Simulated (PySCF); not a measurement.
# (2s)-2-methoxypropanenitrile: runs on many settings

Which settings matter for (2s)-2-methoxypropanenitrile (`CO[C@@H](C)C#N`), and how do bad ones show?

Programs: PySCF 2.14.0, with density-fitted response routines of our own. Each step states its level of theory. These are calculated values for one molecule, in the gas phase or a continuum, unless marked as measured. Atoms count from 0, in the outputs and in this text.

### 1 The starting structure

13 atoms, charge 0, multiplicity 1; geometry from: GFN2-xTB.

Bonds of the start (Å): C0–O1 1.41, O1–C2 1.41, C2–C3 1.53, C2–C4 1.46, C4–N5 1.14, C0–H6 1.10, C0–H7 1.09, C0–H8 1.10, C2–H9 1.11, C3–H10 1.09, C3–H11 1.09, C3–H12 1.09.

### 2 TDDFT and polarisability: B3LPY/def2-SVPD

Job settings and geometry (Å):

```
{"job": {"kind": "uv", "xc": "B3LPY", "basis": "def2-SVPD", "nstates": 25, "ntriplets": 2, "tda": false, "scf": {"conv": 0.001, "max_cycle": 79}}, "charge": 0, "multiplicity": 1}
C      1.937516    -0.142777     0.022144
O      0.698769    -0.096379     0.686635
C     -0.423173    -0.152221    -0.172214
C     -1.681729    -0.255862     0.690128
C     -0.508836     1.029801    -1.022289
N     -0.558286     1.962526    -1.680893
H      2.039943    -1.066340    -0.562458
H      2.697489    -0.120200     0.800363
H      2.072557     0.715937    -0.645375
H     -0.342897    -1.031907    -0.840368
H     -1.625408    -1.154641     1.297893
H     -2.567200    -0.294875     0.060950
H     -1.743134     0.607426     1.347755
```

Level: B3LPY/def2-SVPD.

On the command line:

```bash
$ OMP_NUM_THREADS=1 python probes_run.py task.json out
```

The driver reads the jobs from task.json and runs them one after another.

Log:

```text
KeyError: "LibXCFunctional: name 'B3LPY' not found."
```

It took 0.33 s on 1 thread of Arm Neoverse V1, shared host.

Why it failed: No functional is called B3LPY: the name is misspelt. The remedy is to type the name correctly.

### 3 J couplings: PBE0/6-311G** in methanol

Settings changed since step 2:

```diff
@@ -1,2 +1,2 @@
-{"job": {"kind": "uv", "xc": "B3LPY", "basis": "def2-SVPD", "nstates": 25, "ntriplets": 2, "tda": false, "scf": {"conv": 0.001, "max_cycle": 79}}, "charge": 0, "multiplicity": 1}
+{"job": {"kind": "j", "xc": "PBE0", "basis": "6-311G**", "solvent": "methanol", "grid": 4, "scf": {"aux": "def2-universal-jkfit"}}, "charge": 0, "multiplicity": 1}
 C      1.937516    -0.142777     0.022144
```

Method: PBE0/6-311G** indirect spin-spin coupling, non-relativistic, IEF-PCM methanol.

Log:

```text
final grid: 280528 points
cycle   1  E = -286.2448332018  dE =  6.933e-01  |g| = 6.424e-01  |ddm| = 2.794e+00
cycle   2  E = -286.1056132690  dE =  1.392e-01  |g| = 1.066e+00  |ddm| = 1.267e+00
cycle   3  E = -286.3201731219  dE = -2.146e-01  |g| = 1.527e-01  |ddm| = 8.063e-01
cycle   4  E = -286.3243505947  dE = -4.177e-03  |g| = 6.760e-02  |ddm| = 1.286e-01
cycle   5  E = -286.3252088094  dE = -8.582e-04  |g| = 1.646e-02  |ddm| = 5.201e-02
cycle   6  E = -286.3252615620  dE = -5.275e-05  |g| = 3.118e-03  |ddm| = 1.263e-02
cycle   7  E = -286.3252635696  dE = -2.008e-06  |g| = 6.534e-04  |ddm| = 2.291e-03
cycle   8  E = -286.3252636675  dE = -9.797e-08  |g| = 1.053e-04  |ddm| = 6.458e-04
cycle   9  E = -286.3252636701  dE = -2.590e-09  |g| = 2.485e-05  |ddm| = 1.160e-04
cycle  10  E = -286.3252636703  dE = -1.291e-10  |g| = 8.674e-06  |ddm| = 2.459e-05
converged SCF energy = -286.3252636703

Indirect spin-spin couplings (Hz)
  i      j    bonds     total        FC       PSO       DSO        SD
  0 C    1 O    1     22.077    22.947    -0.756    -0.114         -
  0 C    2 C    2     -2.546    -2.214    -0.309    -0.023         -
  0 C    3 C    3      3.599     3.661     0.036    -0.099         -
  0 C    4 C    3      0.603     0.598    -0.027     0.032         -
  0 C    6 H    1    127.396   126.308     0.293     0.795         -
  0 C    7 H    1    132.560   131.529     0.278     0.753         -
  0 C    8 H    1    128.357   127.262     0.272     0.823         -
  0 C    9 H    3      2.276     2.280    -0.029     0.025         -
  0 C   10 H    4     -0.318    -0.243     0.228    -0.303         -
  0 C   11 H    4      1.014     1.085     0.319    -0.389         -
  0 C   12 H    4     -0.393    -0.319     0.269    -0.343         -
  1 O    2 C    1     23.952    24.198    -0.093    -0.153         -
  1 O    3 C    2     -8.446    -8.493     0.060    -0.013         -
  1 O    4 C    2     -0.871    -1.391     0.544    -0.023         -
  1 O    5 N    3     -0.163     0.102    -0.183    -0.018    -0.064
  1 O    6 H    2     -1.952    -1.502    -0.589     0.138         -
  1 O    7 H    2    -12.653   -11.927    -0.793     0.067         -
  1 O    8 H    2     -2.010    -1.488    -0.653     0.131         -
  1 O    9 H    2     -3.073    -2.653    -0.503     0.083         -
  1 O   10 H    3     -1.496    -1.377    -0.067    -0.052         -
  1 O   11 H    3    -11.527   -11.599    -0.173     0.245         -
  1 O   12 H    3     -1.887    -1.714    -0.113    -0.060         -
  2 C    3 C    1     35.985    36.276    -0.529     0.239         -
  2 C    4 C    1     67.465    68.755    -1.608     0.319         -
  2 C    5 N    2      2.385     2.194     0.249     0.056    -0.114
  2 C    6 H    3      2.163     2.207    -0.084     0.040         -
  2 C    7 H    3     12.646    12.778     0.434    -0.566         -
  2 C    8 H    3      2.463     2.525    -0.057    -0.005         -
  2 C    9 H    1    141.020   139.923    -0.127     1.224         -
  2 C   10 H    2     -5.860    -5.814    -0.034    -0.012         -
  2 C   11 H    2     -0.697    -0.744     0.072    -0.025         -
  2 C   12 H    2     -7.063    -7.023    -0.020    -0.019         -
  3 C    4 C    2     -1.072    -1.066    -0.053     0.047         -
  3 C    5 N    3     -0.263    -0.344     0.039     0.031     0.011
  3 C    6 H    4     -0.317    -0.259     0.213    -0.270         -
  3 C    8 H    4     -0.414    -0.341     0.253    -0.326         -
  3 C    9 H    2     -4.704    -4.622     0.048    -0.130         -
  3 C   10 H    1    122.966   121.309     0.966     0.692         -
  3 C   11 H    1    120.864   119.166     1.019     0.679         -
  3 C   12 H    1    121.083   119.391     0.975     0.717         -
  4 C    5 N    1    -20.223   -14.688     0.163    -0.016    -5.682
  4 C    6 H    4      0.544     0.520     0.057    -0.033         -
  4 C    7 H    4     -0.481    -0.449     0.250    -0.281         -
  4 C    8 H    4      0.319     0.194    -0.309     0.434         -
  4 C    9 H    2     -4.403    -4.433    -0.078     0.108         -
  4 C   10 H    3     10.516    10.496     0.395    -0.375         -
  4 C   11 H    3      1.245     1.164    -0.097     0.179         -
  4 C   12 H    3      3.497     3.405    -0.066     0.158         -
  5 N    8 H    5     -0.174    -0.262     0.197    -0.047    -0.063
  5 N    9 H    3     -1.034    -0.785    -0.435     0.188    -0.002
  5 N   10 H    4     -0.263    -0.279    -0.193     0.181     0.028
  6 H    7 H    2    -11.986   -11.672     2.250    -2.565         -
  6 H    8 H    2     -8.734    -8.502     2.067    -2.299         -
  6 H    9 H    4      0.487     0.214    -1.455     1.728         -
  6 H   11 H    5     -0.360    -0.181     0.872    -1.050         -
  6 H   12 H    5     -0.187     0.061     1.173    -1.421         -
  7 H    8 H    2    -11.954   -11.661     2.208    -2.501         -
  7 H    9 H    4     -0.765    -0.430     1.469    -1.804         -
  7 H   10 H    5     -0.199    -0.018     0.733    -0.914         -
  7 H   12 H    5     -0.248    -0.063     0.787    -0.972         -
  8 H    9 H    4      0.580     0.698     0.408    -0.525         -
  8 H   10 H    5     -0.197     0.054     1.180    -1.431         -
  8 H   11 H    5     -0.374    -0.163     1.015    -1.227         -
  8 H   12 H    5     -0.192    -0.007     0.732    -0.917         -
  9 H   10 H    3      4.603     4.646     0.214    -0.258         -
  9 H   11 H    3      2.069     2.105     0.253    -0.289         -
  9 H   12 H    3     11.073    11.519     2.316    -2.762         -
 10 H   11 H    2    -13.481   -13.251     2.456    -2.686         -
 10 H   12 H    2    -12.392   -12.211     2.323    -2.504         -
 11 H   12 H    2    -13.156   -12.959     2.394    -2.591         -
```

Wall time 27 s (1 thread of Arm Neoverse V1, shared host); peak memory 0.72 GiB.

The basis is not made for couplings: without tight functions at the nuclei these values are rough.

Couplings of 1 Hz or more, nine at most for each number of bonds, with means over like pairs (isotopes 13C, 1H, 15N, 17O):

```csv
pair,bonds,J (Hz),Fermi contact (Hz),dihedral (°)
C2–H9,1,141.0,139.9,–
C0–H6,1,129.4,128.4,–
C3–H10,1,121.6,120.0,–
C2–C4,1,67.5,68.8,–
C2–C3,1,36.0,36.3,–
O1–C2,1,24.0,24.2,–
C0–O1,1,22.1,22.9,–
C4–N5,1,-20.2,-14.7,–
H10–H11,2,-13.0,-12.8,–
H6–H7,2,-10.9,-10.6,–
O1–C3,2,-8.4,-8.5,–
O1–H6,2,-5.5,-5.0,–
C3–H9,2,-4.7,-4.6,–
C2–H10,2,-4.5,-4.5,–
C4–H9,2,-4.4,-4.4,–
O1–H9,2,-3.1,-2.7,–
C0–C2,2,-2.5,-2.2,–
H9–H10,3,5.9,6.1,–
C2–H6,3,5.8,5.8,–
C4–H10,3,5.1,5.0,–
O1–H10,3,-5.0,-4.9,–
C0–C3,3,3.6,3.7,174
C0–H9,3,2.3,2.3,53
N5–H9,3,-1.0,-0.8,–
```

The spin-dipole term was solved for some atoms only; pairs without it lack that part.

The response was solved for the nuclei of C, H, N alone, so couplings that need other nuclei can be missing.

Quadrupole couplings from the field gradients of the same density:

```csv
atom,isotope,eQq/h (MHz),η
O1,17O,12.1,0.98
N5,14N,-4.356,0.15
```

### 4 Indirect couplings: mPW1PW91/cc-pVDZ

Settings changed since step 3:

```diff
@@ -1,2 +1,2 @@
-{"job": {"kind": "j", "xc": "PBE0", "basis": "6-311G**", "solvent": "methanol", "grid": 4, "scf": {"aux": "def2-universal-jkfit"}}, "charge": 0, "multiplicity": 1}
+{"job": {"kind": "j", "xc": "mPW1PW91", "basis": "cc-pVDZ"}, "charge": 0, "multiplicity": 1}
 C      1.937516    -0.142777     0.022144
```

Level: mPW1PW91/cc-pVDZ indirect spin-spin coupling, non-relativistic, gas phase.

Log:

```text
coarse grid: 10832 points
cycle   1  E = -286.4176605978  dE =  7.433e-01  |g| = 6.552e-01  |ddm| = 6.533e+00
cycle   2  E = -286.2174091903  dE =  2.003e-01  |g| = 1.185e+00  |ddm| = 2.210e+00
cycle   3  E = -286.5008447829  dE = -2.834e-01  |g| = 1.839e-01  |ddm| = 1.471e+00
cycle   4  E = -286.5074261317  dE = -6.581e-03  |g| = 7.192e-02  |ddm| = 3.017e-01
cycle   5  E = -286.5084425026  dE = -1.016e-03  |g| = 1.687e-02  |ddm| = 9.895e-02
cycle   6  E = -286.5085055827  dE = -6.308e-05  |g| = 3.157e-03  |ddm| = 2.951e-02
cycle   7  E = -286.5085078255  dE = -2.243e-06  |g| = 6.759e-04  |ddm| = 5.996e-03
final grid: 104640 points
cycle   8  E = -286.5197173701  dE = -1.985e-05  |g| = 7.203e-03  |ddm| = 4.889e-02
cycle   9  E = -286.5197103594  dE =  7.011e-06  |g| = 9.531e-03  |ddm| = 2.360e-02
cycle  10  E = -286.5197284534  dE = -1.809e-05  |g| = 1.389e-03  |ddm| = 1.288e-02
cycle  11  E = -286.5197288383  dE = -3.849e-07  |g| = 3.653e-04  |ddm| = 2.076e-03
cycle  12  E = -286.5197288640  dE = -2.572e-08  |g| = 1.233e-04  |ddm| = 5.515e-04
cycle  13  E = -286.5197288673  dE = -3.316e-09  |g| = 2.323e-05  |ddm| = 1.854e-04
cycle  14  E = -286.5197288675  dE = -1.345e-10  |g| = 4.675e-06  |ddm| = 4.789e-05
converged SCF energy = -286.5197288675

Indirect spin-spin couplings (Hz)
  i      j    bonds     total        FC       PSO       DSO        SD
  0 C    1 O    1     11.651    12.392    -0.621    -0.121         -
  0 C    2 C    2     -2.668    -2.392    -0.256    -0.020         -
  0 C    3 C    3      4.023     4.084     0.038    -0.098         -
  0 C    4 C    3      0.436     0.417    -0.014     0.033         -
  0 C    6 H    1    136.829   135.923     0.101     0.805         -
  0 C    7 H    1    137.251   136.458     0.032     0.761         -
  0 C    8 H    1    139.704   138.857     0.029     0.819         -
  0 C    9 H    3      2.247     2.202     0.014     0.030         -
  0 C   10 H    4     -0.336    -0.236     0.200    -0.300         -
  0 C   11 H    4      1.063     1.177     0.273    -0.387         -
  0 C   12 H    4     -0.351    -0.247     0.236    -0.339         -
  1 O    2 C    1     15.372    15.648    -0.118    -0.158         -
  1 O    3 C    2     -8.252    -8.277     0.039    -0.014         -
  1 O    4 C    2     -1.420    -1.824     0.429    -0.025         -
  1 O    5 N    3      0.097     0.352    -0.171    -0.018    -0.067
  1 O    6 H    2     -2.331    -1.852    -0.609     0.130         -
  1 O    7 H    2    -11.508   -10.844    -0.728     0.065         -
  1 O    8 H    2     -2.621    -2.117    -0.626     0.123         -
  1 O    9 H    2     -2.864    -2.409    -0.529     0.074         -
  1 O   10 H    3     -0.987    -0.862    -0.075    -0.050         -
  1 O   11 H    3     -9.723    -9.823    -0.144     0.244         -
  1 O   12 H    3     -1.243    -1.059    -0.125    -0.058         -
  2 C    3 C    1     52.576    52.811    -0.476     0.240         -
  2 C    4 C    1     82.074    83.263    -1.514     0.325         -
  2 C    5 N    2      3.135     2.985     0.221     0.056    -0.127
  2 C    6 H    3      1.869     1.867    -0.040     0.042         -
  2 C    7 H    3      9.500     9.705     0.358    -0.563         -
  2 C    8 H    3      1.867     1.889    -0.022    -0.001         -
  2 C    9 H    1    157.263   156.194    -0.164     1.233         -
  2 C   10 H    2     -3.395    -3.390     0.009    -0.014         -
  2 C   11 H    2      0.616     0.534     0.110    -0.029         -
  2 C   12 H    2     -4.439    -4.426     0.001    -0.015         -
  3 C    4 C    2     -3.043    -3.069    -0.023     0.049         -
  3 C    5 N    3     -0.935    -1.009     0.036     0.031     0.008
  3 C    6 H    4     -0.314    -0.238     0.194    -0.269         -
  3 C    8 H    4     -0.370    -0.269     0.224    -0.325         -
  3 C    9 H    2     -3.608    -3.558     0.074    -0.124         -
  3 C   10 H    1    136.053   134.647     0.703     0.703         -
  3 C   11 H    1    133.872   132.437     0.741     0.693         -
  3 C   12 H    1    135.907   134.548     0.635     0.724         -
  4 C    5 N    1    -15.985   -11.277     0.868    -0.018    -5.557
  4 C    6 H    4      0.484     0.457     0.058    -0.031         -
  4 C    7 H    4     -0.437    -0.370     0.212    -0.280         -
  4 C    8 H    4      0.479     0.282    -0.238     0.434         -
  4 C    9 H    2     -2.479    -2.484    -0.114     0.119         -
  4 C   10 H    3      8.174     8.242     0.304    -0.372         -
  4 C   11 H    3      1.182     1.058    -0.056     0.181         -
  4 C   12 H    3      3.020     2.894    -0.035     0.161         -
  5 N    9 H    3     -1.761    -1.609    -0.350     0.187     0.010
  5 N   10 H    4     -0.359    -0.421    -0.147     0.181     0.028
  6 H    7 H    2    -11.072   -10.462     1.936    -2.547         -
  6 H    8 H    2     -8.306    -7.812     1.796    -2.291         -
  6 H    9 H    4      0.759     0.204    -1.171     1.726         -
  6 H   10 H    5     -0.177     0.003     0.391    -0.571         -
  6 H   11 H    5     -0.468    -0.165     0.747    -1.051         -
  6 H   12 H    5     -0.410     0.013     0.996    -1.419         -
  7 H    8 H    2    -11.218   -10.631     1.908    -2.495         -
  7 H    9 H    4     -1.098    -0.523     1.224    -1.799         -
  7 H   10 H    5     -0.298    -0.011     0.623    -0.911         -
  7 H   11 H    5     -0.334     0.103     1.037    -1.474         -
  7 H   12 H    5     -0.350    -0.051     0.669    -0.968         -
  8 H    9 H    4      0.576     0.704     0.393    -0.521         -
  8 H   10 H    5     -0.419     0.011     0.999    -1.430         -
  8 H   11 H    5     -0.519    -0.153     0.860    -1.226         -
  8 H   12 H    5     -0.301    -0.013     0.627    -0.915         -
  9 H   10 H    3      3.313     3.299     0.271    -0.256         -
  9 H   11 H    3      1.232     1.216     0.302    -0.286         -
  9 H   12 H    3      8.476     9.366     1.864    -2.753         -
 10 H   11 H    2    -12.384   -11.840     2.130    -2.675         -
 10 H   12 H    2    -12.134   -11.661     2.020    -2.493         -
 11 H   12 H    2    -12.605   -12.102     2.075    -2.578         -
```

Wall time 12 s (1 thread of Arm Neoverse V1, shared host); peak memory 0.58 GiB.

The basis is not made for couplings: without tight functions at the nuclei these values are rough.

Key values: J(C2,H9) 157.3 Hz, J(C0,H6) 137.9 Hz, J(C3,H10) 135.3 Hz (means over like pairs).

(Continued in part 2 of 2.)
